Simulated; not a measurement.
Geometry optimisation, RKS revPBE-D4/def2-SVP.

Input file:

```yaml
crystal:
  periodic: [false, false, false]
  atoms:
    - { symbol: O, position_ang: [0.0442, -0.2421, -1.8074] }
    - { symbol: H, position_ang: [0.2713, 0.6902, -1.8436] }
    - { symbol: H, position_ang: [-0.3764, -0.4574, -2.6425] }
    - { symbol: F, position_ang: [-1.2433, -0.2484, 1.5336] }
    - { symbol: C, position_ang: [0.0302, -0.0397, 1.2128] }
    - { symbol: F, position_ang: [0.1611, 1.2386, 0.859] }
    - { symbol: F, position_ang: [0.7721, -0.2406, 2.3011] }
    - { symbol: H, position_ang: [0.3408, -0.7007, 0.387] }
basis:
  gaussian: { orbitals: def2-SVP }
hamiltonian:
  xc: revpbe
  dispersion: d4
relax:
  f_tol: 0.02
  max_steps: 40
scf:
  lower_state_search: "off"
```

Run as:

```bash
$ dft run input.yaml --threads 1 --pin off --max-ram 2048MiB --backend cpu --events-out ev --progress --plain --runs-dir out
```

Question: Where does it end, and by what steps?

Answer: It converged. After 24 steps the energy has fallen by 0.115 eV; H3 moved furthest, 1.04 Å.

```tsv
step	energy less start (eV)	largest force component (eV/Å)	accepted
0	0.0000	1.147	yes
1	-0.0106	1.576	yes
2	-0.0236	1.760	yes
3	-0.0795	0.786	yes
4	-0.0898	0.281	yes
5	-0.0950	0.309	yes
6	-0.0982	0.216	yes
7	-0.0999	0.040	yes
8	-0.1002	0.059	yes
9	-0.0985	0.414	no
10	-0.1007	0.047	yes
11	-0.1015	0.201	yes
12	-0.1029	0.090	yes
13	-0.1018	0.296	no
14	-0.1038	0.034	yes
15	-0.1059	0.131	yes
16	-0.1050	0.416	no
17	-0.1084	0.147	yes
18	-0.1105	0.084	yes
19	-0.1117	0.221	yes
20	-0.1135	0.090	yes
21	-0.1147	0.042	yes
22	-0.1149	0.026	yes
23	-0.1148	0.022	no
24	-0.1149	0.008	yes
```

```xyz
8
Properties=species:S:1:pos:R:3
O 0.148 -0.276 -1.916
H 0.270 0.681 -1.768
H -0.796 -0.390 -1.696
F -1.201 -0.300 0.840
C 0.117 -0.046 1.048
F 0.341 1.256 0.733
F 0.385 -0.222 2.356
H 0.735 -0.703 0.404
```

Run time: 20 s on 1 CPU thread of a shared host.
